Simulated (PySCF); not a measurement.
# [BSiNH5]− (SMILES BN[SiH2-]): MP2/6-311+G(d,p)

What is the vertical singlet–triplet gap of [BSiNH5]− at MP2/6-311+G**? 

Program for the calculation: PySCF 2.14.0.

**1. The molecule**

[BSiNH5]−: 8 atoms, total charge -1, spin state singlet. As SMILES, `BN[SiH2-]`. The coordinates come from a GFN2-xTB relaxation. This is one conformer, not always the lowest.

Bond lengths: B1–N2 1.361 Å, N2–Si3 1.805 Å, B1–H4 1.188 Å, B1–H5 1.204 Å, N2–H6 1.011 Å, Si3–H7 1.495 Å, Si3–H8 1.515 Å. Angles: B1–N2–Si3 129.7°, B1–N2–H6 118.1°, Si3–N2–H6 112.1°, N2–B1–H4 120.0°, N2–B1–H5 121.4°, N2–Si3–H7 100.9°, N2–Si3–H8 97.1°, H4–B1–H5 118.6°, H7–Si3–H8 98.7°.

**2. A single-point energy at MP2/6-311+G(d,p)**

Input file input.py:

```python
# BN[SiH2-]
from pyscf import gto, scf, mp

molecule = gto.M(
    atom='''
B   -0.512940   1.034250  -0.713740
N   -0.251440   0.223910   0.347480
Si   0.129150  -1.539690   0.385180
H   -0.507680   0.589930  -1.815460
H   -0.761340   2.202590  -0.564570
H   -0.288020   0.625650   1.274290
H    1.264390  -1.603920  -0.586060
H    0.927900  -1.532720   1.672890
''',
    verbose=4,
    basis='6-311+g**',
    max_memory=1860,
    charge=-1,
)

calc0 = scf.RHF(molecule)
calc0.conv_tol = 1e-10
calc0.kernel()
if not calc0.converged:
    calc0 = calc0.newton().run(calc0.mo_coeff, calc0.mo_occ)

pt = mp.MP2(calc0, frozen=7).run()
e_final = pt.e_tot
print('E(%s) = %.9f' % ('MP2', e_final))
```

On the command line:

```bash
$ OMP_NUM_THREADS=1 python input.py
```

The log of the run:

```text
PySCF version 2.14.0

[INPUT] num. atoms = 8
[INPUT] num. electrons = 32
[INPUT] charge = -1
[INPUT] spin (= nelec alpha-beta = 2S) = 0
[INPUT] symmetry False subgroup None
[INPUT] Mole.unit = angstrom
[INPUT] Symbol           X                Y                Z      unit          X                Y                Z       unit  Magmom
[INPUT]  1 B     -0.512940000000   1.034250000000  -0.713740000000 AA   -0.969316118334   1.954449244331  -1.348773124147 Bohr   0.0
[INPUT]  2 N     -0.251440000000   0.223910000000   0.347480000000 AA   -0.475152736761   0.423128576551   0.656642033764 Bohr   0.0
[INPUT]  3 Si     0.129150000000  -1.539690000000   0.385180000000 AA    0.244058128988  -2.909592416732   0.727884708660 Bohr   0.0
[INPUT]  4 H     -0.507680000000   0.589930000000  -1.815460000000 AA   -0.959376158919   1.114806132665  -3.430722190103 Bohr   0.0
[INPUT]  5 H     -0.761340000000   2.202590000000  -0.564570000000 AA   -1.438724087676   4.162291864706  -1.066882678146 Bohr   0.0
[INPUT]  6 H     -0.288020000000   0.625650000000   1.274290000000 AA   -0.544278918397   1.182307149834   2.408059103272 Bohr   0.0
[INPUT]  7 H      1.264390000000  -1.603920000000  -0.586060000000 AA    2.389350814639  -3.030969525712  -1.107492892563 Bohr   0.0
[INPUT]  8 H      0.927900000000  -1.532720000000   1.672890000000 AA    1.753476870984  -2.896421025643   3.161303936524 Bohr   0.0

nuclear repulsion = 91.406838470118
number of shells = 54
number of NR pGTOs = 159
number of NR cGTOs = 104
basis = 6-311+g**
ecp = {}

******** <class 'pyscf.scf.hf.RHF'> ********
method = RHF
initial guess = minao
damping factor = 0
level_shift factor = 0
DIIS = <class 'pyscf.scf.diis.CDIIS'>
diis_start_cycle = 1
diis_space = 8
diis_damp = 0
SCF conv_tol = 1e-10
SCF conv_tol_grad = None
SCF max_cycles = 50
direct_scf = True
direct_scf_tol = 1e-13
Set gradient conv threshold to 1e-05
Initial guess from minao.
init E= -371.027388994292
  HOMO = -0.145445503284321  LUMO = 0.0323323285499359  gap/eV = 4.83758
cycle= 1 E= -370.971402430883  delta_E= 0.056  |g|= 0.334  |ddm|=  2.1
  HOMO = -0.0233816402280524  LUMO = 0.170677407963499  gap/eV = 5.28062
cycle= 2 E= -371.010677696718  delta_E= -0.0393  |g|= 0.15  |ddm|= 0.648
  HOMO = -0.0551977341218475  LUMO = 0.171981806154056  gap/eV = 6.18187
cycle= 3 E= -371.016445885333  delta_E= -0.00577  |g|= 0.0569  |ddm|= 0.198
  HOMO = -0.0588289977200986  LUMO = 0.171838401820072  gap/eV = 6.27678
cycle= 4 E= -371.017576854381  delta_E= -0.00113  |g|= 0.00936  |ddm|= 0.119
  HOMO = -0.0564854152210899  LUMO = 0.171350538998643  gap/eV = 6.19973
cycle= 5 E= -371.017651453135  delta_E= -7.46e-05  |g|= 0.00321  |ddm|= 0.0448
  HOMO = -0.056728137783864  LUMO = 0.171211730757811  gap/eV = 6.20256
cycle= 6 E= -371.017666233458  delta_E= -1.48e-05  |g|= 0.00115  |ddm|= 0.0255
  HOMO = -0.0567658951176924  LUMO = 0.171144434947999  gap/eV = 6.20176
cycle= 7 E= -371.017669039618  delta_E= -2.81e-06  |g|= 0.000357  |ddm|= 0.0139
  HOMO = -0.0568016170466166  LUMO = 0.171122696964553  gap/eV = 6.20214
cycle= 8 E= -371.017669369622  delta_E= -3.3e-07  |g|= 8.81e-05  |ddm|= 0.00627
  HOMO = -0.0567908706299818  LUMO = 0.171117669023166  gap/eV = 6.20171
cycle= 9 E= -371.017669385421  delta_E= -1.58e-08  |g|= 2.27e-05  |ddm|= 0.00171
  HOMO = -0.0567926453710328  LUMO = 0.171116768944413  gap/eV = 6.20173
cycle= 10 E= -371.017669386228  delta_E= -8.07e-10  |g|= 7.3e-06  |ddm|= 0.000382
  HOMO = -0.0567912939201989  LUMO = 0.171116473688566  gap/eV = 6.20169
cycle= 11 E= -371.017669386273  delta_E= -4.49e-11  |g|= 2.04e-06  |ddm|= 5.33e-05
  HOMO = -0.0567915255429057  LUMO = 0.171116468633746  gap/eV = 6.20169
Extra cycle  E= -371.017669386275  delta_E= -1.99e-12  |g|= 1.05e-06  |ddm|= 8.09e-06
converged SCF energy = -371.017669386275

******** <class 'pyscf.mp.mp2.RMP2'> ********
nocc = 9, nmo = 97
frozen orbitals 7
E(RMP2) = -371.40615558824  E_corr = -0.388486201965205
E(SCS-RMP2) = -371.412196652791  E_corr = -0.394527266516198
E_corr(same-spin) = -0.0826802028946702
E_corr(oppo-spin) = -0.305805999070534
E(MP2) = -371.406155588
```

Run time: 3.3 s. Hardware: 1 thread of Arm Neoverse V1, shared host; peak memory 0.26 GiB.

**3. The triplet, same level**

Input file calc.py:

```python
from pyscf import gto, mp

mol = gto.Mole()
mol.atom = [
    ('B', (-0.512940, 1.034250, -0.713740)),
    ('N', (-0.251440, 0.223910, 0.347480)),
    ('Si', (0.129150, -1.539690, 0.385180)),
    ('H', (-0.507680, 0.589930, -1.815460)),
    ('H', (-0.761340, 2.202590, -0.564570)),
    ('H', (-0.288020, 0.625650, 1.274290)),
    ('H', (1.264390, -1.603920, -0.586060)),
    ('H', (0.927900, -1.532720, 1.672890)),
]
mol.spin = 2
mol.basis = '6-311+g**'
mol.max_memory = 1860
mol.charge = -1
mol.verbose = 3
mol.build()

mf = mol.UHF()
mf.conv_tol = 1e-10
mf.kernel()
if not mf.converged:
    mf = mf.newton().run(mf.mo_coeff, mf.mo_occ)

pt = mp.MP2(mf, frozen=7).run()
e_final = pt.e_tot
print(f'total energy: {e_final:.8f} hartree')
```

On the command line:

```bash
$ OMP_NUM_THREADS=1 python calc.py
```

The log of the run:

```text
WARN: HOMO 0.0323323285499359 >= LUMO -0.145445503284321

converged SCF energy = -370.933283776034  <S^2> = 2.0057591  2S+1 = 3.003837
E(UMP2) = -371.303652704306  E_corr = -0.370368928272286
E(SCS-UMP2) = -371.307018739088  E_corr = -0.373734963054657
total energy: -371.30365270 hartree
```

It took 9.9 s on 1 thread of Arm Neoverse V1, shared host; peak memory 0.28 GiB.

**4. Summary of results**

At MP2/6-311+G**, 7 core orbitals frozen:

| quantity | value |
| --- | --- |
| singlet: total energy | -371.40616 Eh |
| singlet: HOMO energy (Hartree–Fock orbitals) | -1.55 eV |
| singlet: LUMO energy (Hartree–Fock orbitals) | 4.66 eV |
| singlet: HOMO–LUMO gap (to an unbound level, set by the basis) | 6.20 eV |
| singlet: correlation energy (7 core orbitals frozen) | -388.5 mEh |
| triplet: total energy | -371.30365 Eh |
| triplet: HOMO energy (Hartree–Fock orbitals) (highest over α and β) | 1.73 eV |
| triplet: LUMO energy (Hartree–Fock orbitals) (lowest over α and β) | 3.49 eV |
| triplet: correlation energy (7 core orbitals frozen) | -370.4 mEh |
| triplet: ⟨S²⟩ of the reference determinant | 2.006 |
| vertical energy of the triplet above the singlet | 2.789 eV |

**Reading.** At this shape the triplet lies 2.79 eV (64 kcal/mol) above the singlet. Mulliken charges (triplet) of the mean-field density run from -0.68 on B1 to +0.41 on Si3; in a basis this large or diffuse they mean little. The HOMO (triplet) lies at positive energy, 1.73 eV: the electron is unbound at this level or held by a compact basis; values depend on the basis.
